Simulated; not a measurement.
The input, for the program:

```yaml
crystal:
  periodic: [false, false, false]
  atoms:
    - {symbol: Zr, position_ang: [-0.322033, 0.002304, 0.001857]}
    - {symbol: C, position_ang: [1.875767, -0.013423, -0.010815]}
    - {symbol: H, position_ang: [2.257307, -1.044154, -0.007965]}
    - {symbol: H, position_ang: [2.273461, 0.502143, 0.874634]}
    - {symbol: H, position_ang: [2.263133, 0.493396, -0.905841]}
basis:
  gaussian: {orbitals: def2-SVP}
magnetization: {spin_polarized: false, initial_magnetization: 3}
correlation: {method: ccsdt_q, electrons: outside_noble_gas}
```

```sh
$ dft run in.yaml --threads 1 --pin off --events-out ev --progress --plain --max-ram 2393MiB
```

Log:

```
1145 factors; integrals over basis functions are off by at most 1.7e-7 eV
mean field evaluation 1: about -2337.4919 eV, gradient 2.8e1 eV
mean field evaluation 2: about -2337.4942 eV, gradient 2.8e1 eV
mean field evaluation 4: about -2340.5912 eV, gradient 2.5e0 eV
mean field evaluation 8: about -2340.6699 eV, gradient 2.3e-1 eV
mean field evaluation 16: about -2340.6766 eV, gradient 1.9e-6 eV
mean field evaluation 32: about -2340.6766 eV, gradient 1.1e-3 eV
mean field evaluation 64: about -2340.5723 eV, gradient 2.3e-6 eV
mean field evaluation 96: about -2340.6709 eV, gradient 9.8e-2 eV
mean field evaluation 128: about -2340.6766 eV, gradient 6.9e-2 eV
mean field evaluation 160: about -2340.6635 eV, gradient 1.7e0 eV
...
mean field -2340.67663470 eV, -86.0182797576 hartree, gradient 1.9e-6 eV, S^2 3.750000; 25 other end points of the search recorded, 0 dependent functions left out
...
determinant -2340.67663470 eV, -86.0182797576 hartree, with singles and doubles -2346.49155691 eV, -86.2319742072 hartree
determinant -2340.57226308 eV, -86.0144441714 hartree, with singles and doubles -2346.37456643 eV, -86.2276748864 hartree
determinant -2340.49493561 eV, -86.0116024391 hartree, with singles and doubles -2346.30475871 eV, -86.2251095002 hartree
determinant -2340.44186849 eV, -86.0096522586 hartree, with singles and doubles -2346.29707329 eV, -86.2248270661 hartree
determinant -2340.43840806 eV, -86.0095250900 hartree, with singles and doubles -2346.29114277 eV, -86.2246091235 hartree
determinant -2339.94147971 eV, -85.9912633099 hartree, with singles and doubles -2345.59416555 eV, -86.1989956830 hartree
determinant -2338.63195672 eV, -85.9431392279 hartree, with singles and doubles -2344.45084699 eV, -86.1569795012 hartree
determinant -2337.69688292 eV, -85.9087758995 hartree, with singles and doubles -2343.49514085 eV, -86.1218579481 hartree
determinant -2337.67769088 eV, -85.9080706051 hartree, with singles and doubles -2343.48279091 eV, -86.1214040964 hartree
determinant -2337.19292451 eV, -85.8902557694 hartree, with singles and doubles -2343.13292259 eV, -86.1085466728 hartree
determinant -2340.67663470 eV, -86.0182797576 hartree, with singles and doubles -2346.49406572 eV, -86.2320664044 hartree
determinant -2340.57226308 eV, -86.0144441714 hartree, with singles and doubles -2346.37878315 eV, -86.2278298480 hartree
determinant -2340.49493561 eV, -86.0116024391 hartree, with singles and doubles -2346.32183605 eV, -86.2257370809 hartree
determinant -2340.44186849 eV, -86.0096522586 hartree, with singles and doubles -2346.31701801 eV, -86.2255600210 hartree
determinant -2340.43840806 eV, -86.0095250900 hartree, with singles and doubles -2346.30665807 eV, -86.2251793003 hartree
5 core orbitals not correlated: weight in the atoms' cores, before any rotation towards them, 0.996 or more for the frozen orbitals, at most 0.002 for the correlated occupied ones
reference -2340.67663470 eV, -86.0182797576 hartree; 7, 4 occupied and 48, 51 virtual orbitals, 1145 factors
second order -5.15087027 eV of doubles, -0.00724346 eV of singles
...
cycle  40  -6.01350090 eV  change    7.6e-7 eV  update   4.8e-6
cycle  41  -6.01350102 eV  change   -1.1e-7 eV  update   4.5e-6
cycle  42  -6.01350160 eV  change   -5.9e-7 eV  update   4.2e-6
cycle  43  -6.01350219 eV  change   -5.9e-7 eV  update   3.8e-6
cycle  44  -6.01350353 eV  change   -1.3e-6 eV  update   3.4e-6
cycle  45  -6.01350386 eV  change   -3.3e-7 eV  update   2.8e-6
cycle  46  -6.01350413 eV  change   -2.7e-7 eV  update   2.2e-6
cycle  47  -6.01350436 eV  change   -2.3e-7 eV  update   1.8e-6
cycle  48  -6.01350448 eV  change   -1.2e-7 eV  update   1.4e-6
cycle  49  -6.01350445 eV  change    3.5e-8 eV  update   1.1e-6
perturbative correction -0.00879773 eV, -0.0003233106 hartree
Total energy: -2346.69893688 eV, -86.2395952805 hartree
```

Ran on 1 thread of Intel Xeon 6975P-C, shared host: 2.2 min wall, 1.1 GiB peak host memory.
